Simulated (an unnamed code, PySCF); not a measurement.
Data sheet of C2H3F (SMILES C=CF)

**Molecular properties.** Dipole moment: 1.28 D (PBE/def2-TZVPD, PySCF) [1]. Dipole moment: 1.33 D (r2SCAN/def2-TZVPD, PySCF) [1]. Highest occupied level: -6.56 eV (PBE/def2-TZVPD, PySCF) [1]. Highest occupied level: -6.78 eV (r2SCAN/def2-TZVPD, PySCF) [1]. Mean static polarisability: 28.7 bohr³ (PBE/def2-TZVPD, PySCF) [1]. Mean static polarisability: 28.0 bohr³ (r2SCAN/def2-TZVPD, PySCF) [1]. Orbital gap: 5.64 eV (PBE/def2-TZVPD, PySCF) [1]. Orbital gap: 6.15 eV (r2SCAN/def2-TZVPD, PySCF) [1]. Atomisation energy: 573.9 kcal/mol (CCSD(T)/CBS(cc-pVQZ,cc-pV5Z) + [CCSDT(Q) - CCSD(T)]/cc-pVDZ + core + X2C, the unnamed code) [2].

[1] gas phase, geometry B3LYP-D3(BJ)/def2-TZVP. [2] electronic, to ground-state atoms. No spin-orbit coupling.

Each value carries the errors of the level beside it; levels differ from row to row.
